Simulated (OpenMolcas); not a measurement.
# A workflow on B2 (SMILES B#B), part 4 of 4

OpenMolcas 26.06.

## Step 7: The energy at PC-NEVPT2(8,8)/3-21G (run 6)

coord.xyz

```xyz
2

B      0.000000     0.000000    -1.405080
B      0.000000     0.000000     1.405120
```

step6.inp

```
* B2 NEVPT2
&gateway
baslib
$CurrDir
coord
coord.xyz
basis
3-21G
group
NoSym
&seward
&rasscf
fileorb
$CurrDir/step2.RasOrb
spin
3
nactel
8 0 0
inactive
1
ras2
8
orblisting
Nothing
orbappear
Compact
&caspt2
pc-nevpt2
frozen
2
```

Launch:

```bash
$ export MOLCAS_MEM=1860
$ pymolcas step6.inp > step6.log
```

Standard output:

```text
--- Start Module: gateway ---

                                              &GATEWAY

                       available to each process: 1.9 GB of memory, 1 thread

 Basis Set     1 Label: B.3-21G
 Basis set is read from library:.
 basistype.tbl is not found

++    Symmetry information:
      ---------------------

                    Character Table for C1

                             E
                    a        1  x, y, xy, Rz, z, xz, Ry, yz, Rx, I
--

++    Basis set information:
      ----------------------

      Basis set label: B.3-21G.........

      Electronic valence basis set:
      ------------------
      Associated Effective Charge   5.000000 au
      Associated Actual Charge      5.000000 au
      Nuclear Model: Point charge

      Shell  nPrim  nBasis  Cartesian Spherical Contaminant
         s       6       3        X
         p       3       2        X
--

++    Molecular structure info:
      -------------------------

                    ************************************************
                    **** Cartesian Coordinates / bohr, angstrom ****
                    ************************************************

     Center  Label                x              y              z                     x              y              z
        1      B1               0.000000       0.000000      -2.655216              0.000000       0.000000      -1.405080
        2      B2               0.000000       0.000000       2.655292              0.000000       0.000000       1.405120
--

            Nuclear Potential Energy              4.70764724 au

--- Stop Module: gateway /rc=_RC_ALL_IS_WELL_ ---

--- Start Module: seward ---

                                              &SEWARD

                       available to each process: 1.9 GB of memory, 1 thread

               SEWARD will generate:
                  Multipole Moment integrals up to order  2
                  Kinetic Energy integrals
                  Nuclear Attraction integrals (point charge)
                  One-Electron Hamiltonian integrals
                  Velocity integrals
                  Orbital angular momentum around (  0.0000   0.0000   0.0000 )
                  Velocity quadrupole around (  0.0000   0.0000   0.0000 )
                  Two-Electron Repulsion integrals

                   Integrals are discarded if absolute value <: 1.00E-14
                   Integral cutoff threshold is set to       <: 1.00E-16

            Nuclear Potential Energy              4.70764724 au

      Basis set specifications :
      Symmetry species         a
      Basis functions           18

--- Stop Module: seward /rc=_RC_ALL_IS_WELL_ ---

--- Start Module: rasscf ---

                                              &RASSCF

                       available to each process: 1.9 GB of memory, 1 thread

      Header of the ONEINT file:
      --------------------------

      OrdInt status: non-squared

      Cartesian coordinates in angstrom:
      -----------------------------------------------------
      No.  Label        X            Y            Z
      -----------------------------------------------------
       1   B1         0.00000000   0.00000000  -1.40508000
       2   B2         0.00000000   0.00000000   1.40512000
      -----------------------------------------------------
      Nuclear repulsion energy =    4.70764724

++    Wave function specifications:
      -----------------------------

      Number of closed shell electrons           2
      Number of electrons in active shells       8
      Max number of holes in RAS1 space          0
      Max nr of electrons in RAS3 space          0
      Number of inactive orbitals                1
      Number of active orbitals                  8
      Number of secondary orbitals               9
      Spin quantum number                      1.0
      State symmetry                             1
--

++    Orbital specifications:
      -----------------------

      Symmetry species                           1
                                                 a
      Frozen orbitals                            0
      Inactive orbitals                          1
      Active orbitals                            8
      RAS1 orbitals                              0
      RAS2 orbitals                              8
      RAS3 orbitals                              0
      Secondary orbitals                         9
      Deleted orbitals                           0
      Number of basis functions                 18
--

++    CI expansion specifications:
      ----------------------------

      Number of CSFs                          2352
      Number of determinants                  3136
      Number of root(s) required                 1
      Root chosen for geometry opt.              1
      CI root used                               1

      highest root included in the CI            1
      max. size of the explicit Hamiltonian    200
--

++    Optimization specifications:
      ----------------------------

      RASSCF algorithm: Conventional
      Maximum number of macro iterations       200
      Maximum number of SX iterations          100
      Threshold for RASSCF energy            1.000E-08
      Threshold for max MO rotation          1.000E-01
      Threshold for max BLB element          1.000E-04
      Level shift parameter                  5.000E-01
      Make Quasi-Newton update
--

      The MO-coefficients are taken from the file:
      step2.RasOrb
      Title: RASSCF average (pseudo-natural) orbitals

      Total molecular charge    0.00

      ************************************************************************************************************************
      *                                            Wave function control section                                             *
      ************************************************************************************************************************

                                         RASSCF iterations: Energy and convergence statistics
                                         ----------------------------------------------------

          iter iter root      energy       change     param      element    value   shift minimum  type update hh:mm:ss
 Nr of preliminary CI iterations:   5
        1   1    5    1   -48.84821704    0.00E+00  -1.55E-02    7  14 1  1.05E-03*  0.40   0.00    SX    NO    0:00:00
        2   1    5    1   -48.84821965   -2.61E-06*  1.41E-02    7  14 1  4.14E-04*  0.40   0.00    SX    NO    0:00:00
        3   1    5    1   -48.84822022   -5.71E-07*  1.29E-02    7  14 1  1.72E-04*  0.40   0.00    SX    NO    0:00:00
        4  10    5    1   -48.84825233   -3.21E-05*  2.01E-02    7  14 1 -7.90E-04*  0.40   0.00    SX    NO    0:00:00
        5   4    5    1   -48.84825407   -1.74E-06*  2.53E-02    7  14 1 -4.00E-04*  0.40   2.33    LS   YES    0:00:00
        6   5    4    1   -48.84825491   -8.44E-07*  2.85E-02    1   4 1  1.06E-04*  0.40   1.06    QN   YES    0:00:00
        7   3    4    1   -48.84825528   -3.71E-07*  4.48E-01*   7  14 1  1.20E-04*  0.40   2.50    QN   YES    0:00:00
        8   7    5    1   -48.84825944   -4.16E-06* -4.28E-02    1   4 1 -8.92E-04*  0.40   0.97    QN   YES    0:00:00
        9   3    5    1   -48.84826043   -9.93E-07* -2.23E-01*   1   4 1 -9.31E-04*  0.40   2.50    QN   YES    0:00:00
       10   7    5    1   -48.84826684   -6.41E-06* -9.33E-02    1   4 1 -5.60E-04*  0.40   1.51    LS   YES    0:00:00
       11   4    5    1   -48.84826771   -8.66E-07* -6.09E-02    1  17 1 -6.45E-04*  0.40   1.29    QN   YES    0:00:00
       12   4    5    1   -48.84826804   -3.29E-07* -3.95E-02    1  17 1 -2.48E-04*  0.40   1.25    QN   YES    0:00:00
       13   4    4    1   -48.84826804   -7.51E-09  -1.85E-02    1  13 1 -2.05E-04*  0.40   0.51    LS   YES    0:00:00
       14   3    4    1   -48.84826811   -6.41E-08* -5.49E-03    1  17 1 -9.76E-05   0.40   1.03    QN   YES    0:00:00
       15   3    4    1   -48.84826812   -9.95E-09  -7.45E-04    1  13 1 -1.85E-05   0.40   1.05    QN   YES    0:00:00
      Convergence after 15 iterations
       16   1    4    1   -48.84826812   -3.04E-10  -7.45E-04    1  17 1  4.12E-06   0.40   1.05    QN   YES    0:00:00

      ************************************************************************************************************************
                                                      Wave function printout:
                       occupation of active orbitals, and spin coupling of open shells (u,d: Spin up or down)
      ************************************************************************************************************************

      Note: transformation to natural orbitals
      has been made, which may change the order of the CSFs.

      printout of CI-coefficients larger than  0.05 for root  1
      energy=     -48.848268
      conf/sym  11111111     Coeff  Weight
             4  222u000u   0.09222 0.00850
             6  22u20u00   0.89006 0.79221
            12  2u22000u  -0.05284 0.00279
            25  22ud0uu0  -0.06425 0.00413
            46  220200uu  -0.32523 0.10577
            52  2ud200uu   0.07404 0.00548
           173  22u02u00  -0.13787 0.01901
           181  22u00u20   0.06078 0.00369
           185  22u0020u   0.05358 0.00287
           195  22u00u02   0.08051 0.00648
           401  2uud020u  -0.05600 0.00314
           517  20u20u20  -0.05833 0.00340
           521  20u2020u   0.05995 0.00359
           531  20u20u02  -0.06225 0.00387
           658  220020uu   0.05078 0.00258

      Natural orbitals and occupation numbers for root  1
      sym 1:   1.999995   1.937998   0.905362   1.886167   0.054417   0.879563   0.161622   0.174877

      ************************************************************************************************************************
      *                                                    Final results                                                     *
      ************************************************************************************************************************

++    Final optimization conditions:
      ------------------------------

      Average CI energy                             -48.84826812
      RASSCF energy for state  1                    -48.84826812
      Super-CI energy                                -0.00000000
      RASSCF energy change                            0.00000000
      Max change in MO coefficients              -7.333E-04
      Max non-diagonal density matrix element    -7.448E-04
      Maximum BLB matrix element                  4.116E-06
      (orbital pair   1,  17 in symmetry   1)
      Norm of electronic gradient            7.922E-06
--

      Final state energy(ies):
      ------------------------

::    RASSCF root number  1 Total energy:    -48.84826812
      Von Neumann Entropy (Root   1) =  1.90474

      Mulliken population analysis for root number:  1
      -----------------------------------------------

++    Molecular charges:
      ------------------

      Mulliken charges per centre
      ---------------------------

                B1      B2
      Total    4.9989  5.0011

      N-E      0.0011 -0.0011

      Total electronic charge=   10.000000

      Total            charge=   -0.000000
--

      Expectation values of various properties for root number:  1
      -----------------------------------------------------------

++    Molecular properties:
      ---------------------

      Charge (e):
                      =   -0.0000
      Dipole Moment (debye):
      Origin of the operator (angstrom)=    0.0000    0.0000    0.0000
                   X=  1.8149E-05               Y=  2.5936E-05               Z= -2.8637E-02           Total=  2.8637E-02
      Quadrupole Moment (debye*angstrom):
      Origin of the operator (angstrom)=    0.0000    0.0000    0.0000
                  XX= -1.4001E+01              XY=  1.5216E+00              XZ=  1.6226E-05              YY= -1.2894E+01
                  YZ=  2.3119E-05              ZZ= -1.5088E+01
      In traceless form (debye*angstrom)
                  XX= -1.0050E-02              XY=  2.2823E+00              XZ=  2.4340E-05              YY=  1.6507E+00
                  YZ=  3.4678E-05              ZZ= -1.6407E+00
--

      Mulliken spin population analysis for root number:  1
      ---------------------------------------------------

++    Molecular charges:
      ------------------

      Mulliken spin population per centre
      ---------------------------

                B1      B2
      Total    0.9786  1.0214

      Total electronic spin=    2.000000
--

      Average orbitals are written to the RASORB file
      Natural orbitals for root   1 are written to the RASORB.1 file
      Spin density orbitals for root   1 are written to the SPDORB.1 file

--- Stop Module: rasscf /rc=_RC_ALL_IS_WELL_ ---
--- Module rasscf spent 1 second ---

--- Start Module: caspt2 ---

                                              &CASPT2

                       available to each process: 1.9 GB of memory, 1 thread

 ###############################################################################
 ###    WARNING: User changed nr of frozen orbitals.                         ###
 ###############################################################################
 ###############################################################################
 ###    ERROR: Too many frozen orbitals!                                     ###
 ###############################################################################
--- Stop Module: caspt2 /rc=_RC_INPUT_ERROR_ ---

.####################.
.# User input error #.
.####################.

    Timing: Wall=1.98 User=1.61 System=0.26
```

Run time: 2.2 s. Hardware: 1 thread of Arm Neoverse V1, shared host; peak memory 0.37 GiB.

The program broke off before the end.

## Step 8: The energy at MC-PDFT[tPBE](8,8)/3-21G (run 7)

coord.xyz is that of step 7.

step7.inp

```
&gateway
 baslib=$CurrDir
 coord=coord.xyz
 basis=3-21G
 group=NoSym

&seward

&rasscf
 fileorb=$CurrDir/step2.RasOrb
 spin=3
 nactel=8 0 0
 inactive=1
 ras2=8
 orblisting=Nothing
 orbappear=Compact

&mcpdft
 ksdft=T:PBE
```

The basis set 3-21G is read from a file made from the Basis Set Exchange's data (not shown).

Launch:

```bash
$ export MOLCAS_MEM=1860
$ pymolcas step7.inp > step7.log
```

Standard output (excerpt; [...] marks lines left out):

```text
--- Start Module: gateway ---
[...]
      Basis functions           18
[...]
--- Start Module: rasscf ---
[...]
      Number of active orbitals                  8
[...]
      Spin quantum number                      1.0
[...]
      Active orbitals                            8
[...]
      Number of CSFs                          2352
[...]
      Number of root(s) required                 1
[...]
      Convergence after 15 iterations
[...]
      Natural orbitals and occupation numbers for root  1
      sym 1:   1.999995   1.937998   0.905362   1.886167   0.054417   0.879563   0.161622   0.174877
      ************************************************************************************************************************
      *                                                    Final results                                                     *
[...]
::    RASSCF root number  1 Total energy:    -48.84826812
[...]
      Dipole Moment (debye):
      Origin of the operator (angstrom)=    0.0000    0.0000    0.0000
                   X=  1.8149E-05               Y=  2.5936E-05               Z= -2.8637E-02           Total=  2.8637E-02
      Quadrupole Moment (debye*angstrom):
[...]
::    MCPDFT root number  1 Total energy:    -48.95870304
[...]
```

Run time: 2.5 s. Hardware: 1 thread of Arm Neoverse V1, shared host; peak memory 0.37 GiB.

## Step 9: Results

The summary covers parts 1 to 4.

```
                        quantity                                                                value
 run 1, ROHF/3-21G: total energy                                                         -48.75437 Eh
run 1, ROHF/3-21G: dipole moment                                                               0.00 D
        run 2, CASSCF(8,8)/3-21G  no result (a known fault or a wrong state: its values are left out)
        run 3, CASPT2(8,8)/3-21G                                                  no result (stopped)
run 4, CASPT2[IPEA 0](8,8)/3-21G                                                  no result (stopped)
     run 5, SC-NEVPT2(8,8)/3-21G                                                  no result (stopped)
     run 6, PC-NEVPT2(8,8)/3-21G                                                  no result (stopped)
 run 7, MC-PDFT[tPBE](8,8)/3-21G  no result (a known fault or a wrong state: its values are left out)
```

**Reading.** 4 of the 7 runs did not end normally. 2 of the 7 runs ended normally but are set aside, since settings or state are in doubt.
